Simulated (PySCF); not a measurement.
Molecule: `C1C(O)CO1`, C3H6O2.

Molfile (atoms numbered from 1):
```
C3H6O2
     RDKit          3D

 11 11  0  0  0  0  0  0  0  0999 V2000
   -0.7396    1.6035    0.4443 O   0  0  0  0  0  0  0  0  0  0  0  0
    0.0163    0.4532    0.5927 C   0  0  0  0  0  0  0  0  0  0  0  0
    1.2120    0.1911   -0.3383 C   0  0  0  0  0  0  0  0  0  0  0  0
    0.7553   -1.1296   -0.6091 O   0  0  0  0  0  0  0  0  0  0  0  0
   -0.4936   -0.8837    0.0283 C   0  0  0  0  0  0  0  0  0  0  0  0
   -0.9859    1.6881   -0.4840 H   0  0  0  0  0  0  0  0  0  0  0  0
    0.2856    0.3885    1.6575 H   0  0  0  0  0  0  0  0  0  0  0  0
    1.1990    0.8417   -1.2368 H   0  0  0  0  0  0  0  0  0  0  0  0
    2.2255    0.2121    0.0968 H   0  0  0  0  0  0  0  0  0  0  0  0
   -0.7725   -1.6773    0.7420 H   0  0  0  0  0  0  0  0  0  0  0  0
   -1.3245   -0.7494   -0.6941 H   0  0  0  0  0  0  0  0  0  0  0  0
  1  2  1  0
  2  3  1  0
  3  4  1  0
  4  5  1  0
  5  2  1  0
  1  6  1  0
  2  7  1  0
  3  8  1  0
  3  9  1  0
  5 10  1  0
  5 11  1  0
M  END
```

Spin–spin couplings on one PBE0-D3(BJ)/def2-SVP geometry, PySCF 2.14.0 with density-fitted response routines, gas phase, non-relativistic, equivalent pairs averaged (without the spin–dipole term); isotopes $^{13}$C, $^{1}$H, $^{17}$O; functional B3LYP.

**Question.** How do the couplings (Hz) change with the basis set? Times are CPU seconds on shared hosts with different chips, so compare them loosely. Far from the basis limit: 6-31G*, pcJ-0, 6-31G-J, def2-TZVP, cc-pVTZ.

**Answer.** 
```
basis set  functions  $^{1}J$(C2,H7)  $^{1}J$(C3,H9)  $^{1}J$(C3,H8)  $^{1}J$(O1,H6)  $^{1}J$(C2,C3)  $^{1}J$(O1,C2)  $^{1}J$(C3,O4)  core-s
   6-31G*         82           165.4           158.3           155.7           -69.5            44.7            12.3            11.1     4.2
    pcJ-0         83           134.8           132.1           123.5           -37.3            19.8            31.1            26.4     5.3
  6-31G-J         84           166.2           163.0           152.3           -57.1            28.6            33.8            27.6     5.1
def2-TZVP        191           150.2           149.1           140.4           -64.3            29.3            26.9            21.3      28
    pcJ-1        195           157.4           156.8           147.4           -71.7            31.4            22.6            18.3      14
  cc-pVTZ        234           138.6           140.1           132.5           -56.6            22.3            22.4            20.4      34
```

The Fermi-contact term samples the wavefunction at the nucleus, which is why sets with added tight s functions (names with J) are made for couplings.
